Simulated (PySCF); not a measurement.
Gas-phase reaction: 2 AlH3 + 3 C4H6 (cyclic) → 2 Al(CH3)3 + 2 C3H3 (propargyl)

Energies from PySCF, thermal terms from the rigid-rotor harmonic-oscillator model, ideal gas at 1 bar. † marks an energy on the PBE0/def2-TZVP geometry and frequencies; other levels use their own. CCSD(T) freezes the core. 6-31G* has spherical d functions here. Open shells (unrestricted): C3H3 (propargyl) (multiplicity 2); the rest are closed-shell singlets. B3LYP is the form with VWN-RPA correlation. Methyl groups turn as free rotors in Al(CH3)3. AlH3: computed as isolated molecules; such fragments, hydroxides, amides, oligomers or adducts are transient or little studied in the gas. CCSD(T) isn't extrapolated to the basis-set limit. The harmonic model lacks anharmonicity and excited electronic states, which grow with temperature; levels with a mode under 35 cm⁻¹ are left out. Warning, large T1 diagnostic: C3H3 (propargyl) (CCSD(T)/def2-SVP†). Warning, spin contamination: C3H3 (propargyl) (CCSD(T)/def2-SVP†, HF/6-31G*, HF/def2-TZVP†).

ΔH° and ΔS° at 298 K: B3LYP/6-31G* -127 kJ, 4 J/K; B3LYP/def2-TZVP† -203 kJ, 4 J/K; BLYP/def2-TZVP† -221 kJ, 4 J/K; CCSD(T)/def2-SVP† -82 kJ, 4 J/K; HF/6-31G* -218 kJ, 4 J/K; HF/def2-TZVP† -248 kJ, 4 J/K.

Task: With the heat capacities included, give log10 K (1 bar) at 500, 600, 800, 1000, 2500 K from B3LYP/6-31G*, B3LYP/def2-TZVP†, BLYP/def2-TZVP†, CCSD(T)/def2-SVP†, HF/6-31G*, HF/def2-TZVP†.

Result: 
```tsv
T (K)	B3LYP/6-31G*	B3LYP/def2-TZVP†	BLYP/def2-TZVP†	CCSD(T)/def2-SVP†	HF/6-31G*	HF/def2-TZVP†
500	13.8	21.7	23.7	9.1	23.4	26.5
600	11.8	18.4	20.0	7.9	19.8	22.4
800	9.4	14.3	15.5	6.4	15.5	17.3
1000	7.9	11.9	12.8	5.5	12.9	14.2
2500	4.0	5.7	6.1	3.2	6.5	6.7
```
